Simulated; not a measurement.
Stretching the N1–H2 bond in NH (multiplicity 3 held). Energies count from the point at 1.042 Å.


Restricted levels (R-, RO-) in cc, def2 and unpolarised 6-31G sets keep to the state of the molecule at rest. U- levels take the lowest unrestricted solution at each point, which mixes spins at long bonds. Active spaces are followed from rest. Levels need not reach the same state.

Correlated levels freeze the cores.

The values were computed with an electronic-structure code (Gaussian basis) for Hartree–Fock, density functionals and correlated methods.

```
level                                  energy at R = 4.168 Å (kcal/mol)
-------------------------------------  --------------------------------
RO-HF/cc-pVTZ                                                    215.17
U-HF/cc-pVTZ                                                      50.55
U-r2SCAN/cc-pVTZ                                                  83.57
RO-B3LYP/cc-pVTZ                                                 154.87
U-wB97X-V/cc-pVTZ                                                 84.24
U-MP2/cc-pVTZ                                                         …
RO-SCS-MP2/cc-pVTZ                                                    …
FIC-NEVPT4(SD) on CASSCF(6,5)/cc-pVTZ                             78.45
FIC-MRCISD+Q on CASSCF(6,5)/cc-pVTZ                               78.72
```

Question: Some entries are withheld; supply them.

Answer: 
- U-MP2/cc-pVTZ, energy at R = 4.168 Å (kcal/mol): 76.19
- RO-SCS-MP2/cc-pVTZ, energy at R = 4.168 Å (kcal/mol): 86.28

Doubts at one or more of the structures used: a restricted determinant that unrestricted orbitals would lower (RO-HF/cc-pVTZ, RO-B3LYP/cc-pVTZ, RO-SCS-MP2/cc-pVTZ); a spin-contaminated determinant (U-HF/cc-pVTZ, U-r2SCAN/cc-pVTZ, U-wB97X-V/cc-pVTZ, U-MP2/cc-pVTZ).

The program is a code for electronic structure.
